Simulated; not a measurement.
Molecular dynamics of AlH4NO

The input (input.yaml):

```yaml
crystal:
  periodic: [false, false, false]
  atoms:
    - { symbol: Al, position_ang: [-0.351353, -0.152913, 0.647758] }
    - { symbol: H, position_ang: [1.130327, -0.492322, 1.431369] }
    - { symbol: O, position_ang: [1.49596, 0.193441, 0.252457] }
    - { symbol: H, position_ang: [1.980704, -0.370472, -0.397529] }
    - { symbol: "N", position_ang: [-1.389779, -0.134822, -0.838825] }
    - { symbol: H, position_ang: [-2.403076, -0.288559, -0.8504] }
    - { symbol: H, position_ang: [-1.102387, 0.293746, -1.727329] }
basis:
  gaussian: { orbitals: cc-pVDZ }
hamiltonian:
  xc: pbe
  dispersion: d4
md:
  timestep: 0.5
  n_steps: 200
  ensemble: nve
  temperature: 300.0
  initial_velocities: maxwell_boltzmann
  seed: 8364
```

Launched with:

```bash
$ dft run input.yaml --threads 1 --pin off --max-ram 2048MiB --backend cpu --events-out ev --progress --plain --runs-dir out
```

It starts at the highest image of a converged band. Of that band: Neighbouring images differ by up to 1.4 eV, so the band resolves the path poorly. A vibrational analysis at the climbing image gives one clearly imaginary mode, 1209i cm⁻¹: a first-order saddle point.

Output, in part (step lines, the closing report, with atoms numbered from 0):

```
md step     0: t =     0.00 fs  T =   300.0 K  F+E_penalty+E_count = -10190.83959923 eV  E_kin = 0.193890 eV  conserved = -10190.64570923 eV  (27 SCF iters)
md step     1: t =     0.50 fs  T =   291.1 K  F+E_penalty+E_count = -10190.83366144 eV  E_kin = 0.188115 eV  conserved = -10190.64554599 eV  (30 SCF iters)
md step     2: t =     1.00 fs  T =   267.7 K  F+E_penalty+E_count = -10190.81823810 eV  E_kin = 0.173026 eV  conserved = -10190.64521173 eV  (29 SCF iters)
md step     3: t =     1.50 fs  T =   237.6 K  F+E_penalty+E_count = -10190.79842881 eV  E_kin = 0.153586 eV  conserved = -10190.64484327 eV  (29 SCF iters)
md step     4: t =     2.00 fs  T =   209.5 K  F+E_penalty+E_count = -10190.77995523 eV  E_kin = 0.135389 eV  conserved = -10190.64456589 eV  (29 SCF iters)
md step     5: t =     2.50 fs  T =   189.9 K  F+E_penalty+E_count = -10190.76718157 eV  E_kin = 0.122724 eV  conserved = -10190.64445759 eV  (30 SCF iters)
md step     6: t =     3.00 fs  T =   181.5 K  F+E_penalty+E_count = -10190.76185565 eV  E_kin = 0.117320 eV  conserved = -10190.64453579 eV  (29 SCF iters)
md step     7: t =     3.50 fs  T =   182.6 K  F+E_penalty+E_count = -10190.76280542 eV  E_kin = 0.118043 eV  conserved = -10190.64476272 eV  (30 SCF iters)
[... lines left out ...]
Total energy: -10191.21144486 eV, -374.5201127473 hartree
Atom 0 at    -1.167005    -0.266168     0.969660 Å, force     0.042942    -0.000386    -0.534144 eV/Å
Atom 1 at     1.610950     0.503656     0.278312 Å, force    -0.588682     0.043127     0.141963 eV/Å
Atom 2 at     2.451535     0.259533    -0.131359 Å, force     0.115337    -2.053994    -1.662446 eV/Å
Atom 3 at     2.221661    -0.578773    -0.705263 Å, force     0.351814     2.006275     1.512958 eV/Å
Atom 4 at    -1.073017    -0.069106    -0.885094 Å, force     0.167429     0.554784    -0.963074 eV/Å
Atom 5 at    -1.797690     0.282924    -1.575056 Å, force     0.600807    -0.420726     0.870421 eV/Å
Atom 6 at    -0.165031     0.003928    -1.423491 Å, force    -0.689647    -0.129081     0.634322 eV/Å
Dipole moment:    -0.328296    -0.059055    -0.328260 e Å
```

The steps, from the saved trajectory:

```tsv
time (fs)	T (K)	potential energy less start (eV)	conserved less start (meV/atom)
0.0	300	0.000	0.00
3.0	182	0.078	0.17
6.0	140	0.104	0.10
9.0	181	0.077	0.06
12.0	302	0.000	0.22
15.0	704	-0.262	-0.15
18.0	987	-0.444	-0.01
21.0	1065	-0.494	0.12
24.0	1279	-0.633	-0.05
27.0	1217	-0.589	0.45
30.0	1272	-0.629	-0.11
33.0	1093	-0.512	0.14
36.0	1128	-0.534	0.11
39.0	1248	-0.615	-0.34
42.0	961	-0.426	0.22
45.0	1180	-0.569	-0.11
48.0	1244	-0.612	-0.28
51.0	979	-0.437	0.18
54.0	1250	-0.615	-0.25
57.0	1338	-0.672	-0.26
60.0	1098	-0.515	0.09
63.0	1193	-0.579	-0.21
66.0	1181	-0.571	-0.17
69.0	1036	-0.476	-0.04
72.0	993	-0.448	-0.11
75.0	988	-0.445	-0.10
78.0	979	-0.440	-0.11
81.0	873	-0.370	-0.02
84.0	831	-0.344	-0.12
87.0	813	-0.333	-0.13
90.0	758	-0.295	0.04
93.0	774	-0.307	-0.05
96.0	833	-0.346	-0.16
99.0	800	-0.323	0.06
```

The run went to its last step. The conserved energy stayed within 0.46 meV per atom of its start (net change -0.071 meV per atom), so the integration is sound. The kinetic energy rose, since the run started high on the potential surface and went downhill. It ends in pieces (AlH2N + H2O), so much of that is their flight and rotation, not heat. A run of 0.1 ps of so small a system gives no equilibrium averages. The orbitals stay closed-shell, which can raise the energy where a bond breaks towards radicals; this wasn't checked here.

Between its relaxed ends the band would form H2–O3 and break Al1–H2. These pairs go: H2–O3 1.41 → 0.97 Å, Al1–H2 1.71 → 2.96 Å. In the last frame they stand as after the step (other bonds may differ from the relaxed reactants and products). Also parted: Al1–O3 1.92 → 3.82 Å. It ends as AlH2N + H2O. Pairs count as bonded within 1.25 times the sum of covalent radii (0.12 Å more for H–H).

Last frame:

```xyz
7
Properties=species:S:1:pos:R:3
Al -1.167 -0.266 0.970
H 1.611 0.504 0.278
O 2.451 0.260 -0.131
H 2.222 -0.579 -0.705
N -1.073 -0.069 -0.885
H -1.798 0.283 -1.575
H -0.165 0.004 -1.423
```

Time of the run: 4.4 min on 1 thread of Arm Neoverse V2, on a shared host, peak memory 0.11 GiB.
